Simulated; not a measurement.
**What each rung costs, and what it gives**

The pair of CO (SMILES [C-]#[O+], atoms 1–2) and CH₃NO (SMILES NC=O, atoms 3–8), both closed shells, in one local arrangement (a lower one may exist), relaxed at PBE0-D4/def2-TZVP:

C1  (0.539, -0.129, -2.809)
O2  (-0.196, -0.447, -3.597)
N3  (-0.088, 0.161, 1.756)
C4  (-0.030, 0.034, 0.414)
O5  (-0.945, -0.333, -0.284)
H6  (-0.945, -0.060, 2.236)
H7  (0.706, 0.471, 2.284)
H8  (0.959, 0.305, 0.000)
(Å)

Interaction energies are counterpoise-corrected; the time is that of the whole pair.

Computed with an electronic-structure code (basis: as named in each row); correlated methods freeze the cores. B3LYP uses VWN-RPA correlation. Extrapolation: Hartree–Fock as exp(−7.88 √X), correlation as X^−2.97.

Times are rough, for one single point on 4 threads of a shared host (Arm Neoverse V1).

The estimate by CCSD(T) at an estimated basis limit (MP2 extrapolated from triple and quadruple zeta, plus CCSD(T) − MP2 in triple zeta) is -7.2 kJ/mol.

```json
{"method": "HF", "basis": "STO-3G", "time (s)": "under 1", "interaction energy (kJ/mol)": "-1.0", "method less estimate": "6.2"}
{"method": "PBE-D4", "basis": "STO-3G", "time (s)": "under 1", "interaction energy (kJ/mol)": "-6.8", "method less estimate": "0.5"}
{"method": "SPW92", "basis": "def2-SVP", "time (s)": "under 1", "interaction energy (kJ/mol)": "-14.1", "method less estimate": "-6.9"}
{"method": "B3LYP-D4", "basis": "6-31G", "time (s)": "under 1", "interaction energy (kJ/mol)": "-9.1", "method less estimate": "-1.9"}
{"method": "PBE-D4", "basis": "def2-SVP", "time (s)": "under 1", "interaction energy (kJ/mol)": "-8.7", "method less estimate": "-1.5"}
{"method": "PBE0-D4", "basis": "def2-SVP", "time (s)": "under 1", "interaction energy (kJ/mol)": "-8.1", "method less estimate": "-0.9"}
{"method": "PBE-D4", "basis": "def2-TZVPPD", "time (s)": "2", "interaction energy (kJ/mol)": "-8.7", "method less estimate": "-1.5"}
{"method": "revPBE-D4", "basis": "def2-TZVPPD", "time (s)": "2", "interaction energy (kJ/mol)": "-6.7", "method less estimate": "0.5"}
{"method": "BLYP-D4", "basis": "def2-TZVPPD", "time (s)": "2", "interaction energy (kJ/mol)": "-6.9", "method less estimate": "0.3"}
{"method": "B3LYP-D4", "basis": "def2-TZVPPD", "time (s)": "2", "interaction energy (kJ/mol)": "-7.4", "method less estimate": "-0.2"}
{"method": "wB97M-V", "basis": "def2-SVP", "time (s)": "2", "interaction energy (kJ/mol)": "-7.5", "method less estimate": "-0.2"}
{"method": "CCSD(T)", "basis": "def2-SVP", "time (s)": "2", "interaction energy (kJ/mol)": "-2.9", "method less estimate": "4.3"}
{"method": "HSE06-D4", "basis": "def2-TZVPPD", "time (s)": "2", "interaction energy (kJ/mol)": "-8.0", "method less estimate": "-0.7"}
{"method": "PBE0-D4", "basis": "def2-TZVPPD", "time (s)": "3", "interaction energy (kJ/mol)": "-8.0", "method less estimate": "-0.7"}
{"method": "r2SCAN-D4", "basis": "def2-TZVPPD", "time (s)": "3", "interaction energy (kJ/mol)": "-7.8", "method less estimate": "-0.6"}
{"method": "B2PLYP", "basis": "def2-TZVPPD", "time (s)": "5", "interaction energy (kJ/mol)": "-4.7", "method less estimate": "2.6"}
{"method": "wB97X-V", "basis": "def2-TZVPPD", "time (s)": "6", "interaction energy (kJ/mol)": "-7.7", "method less estimate": "-0.5"}
{"method": "B97M-V", "basis": "def2-TZVPPD", "time (s)": "6", "interaction energy (kJ/mol)": "-8.5", "method less estimate": "-1.3"}
{"method": "wB97M-V", "basis": "def2-TZVPPD", "time (s)": "6", "interaction energy (kJ/mol)": "-7.6", "method less estimate": "-0.4"}
{"method": "MP2", "basis": "def2-QZVPPD", "time (s)": "14", "interaction energy (kJ/mol)": "-6.8", "method less estimate": "0.4"}
{"method": "CCSD(T)", "basis": "def2-TZVPPD", "time (s)": "120", "interaction energy (kJ/mol)": "-6.2", "method less estimate": "1.0"}
```

T1 diagnostic: at most 0.020.
